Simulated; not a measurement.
## B (model structure, started from the trigonal Te type and relaxed to R-3m, No. 166, 3 atoms in the cell): lattice parameter c by level of theory

No measured value is used here.

```
level (code)         value (Å)
-------------------  ---------
PBE             3.904
PBEsol          3.902
PBE-D3(BJ)        ___
```

What belongs in the gaps?


- PBE-D3(BJ), value (Å): 3.886

The program's density-functional and Hartree–Fock values are scalar-relativistic unless marked +SOC, with PAW data made under PBE.

A model structure was made by putting elements into a prototype or built by hand; this one is hypothetical. It shares its space group with α-boron but isn't that phase, which is built of icosahedra.
